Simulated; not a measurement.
Input:

Input:
```yaml
crystal:
  periodic: [false, false, false]
  atoms:
    - {symbol: O, position_ang: [0.00000000, 0.00000000, 0.00000000]}
basis:
  gaussian:
    orbitals: def2-SVP
magnetization: {spin_polarized: true, initial_magnetization: 2}
correlation: {method: ccsdt, electrons: outside_noble_gas}
scf: {lower_state_search: full}
```

**Question.** Which total energy does the run end on?

**Answer.** -74.83760 Eh (CCSDT/def2-SVP). The basis has 14 functions.
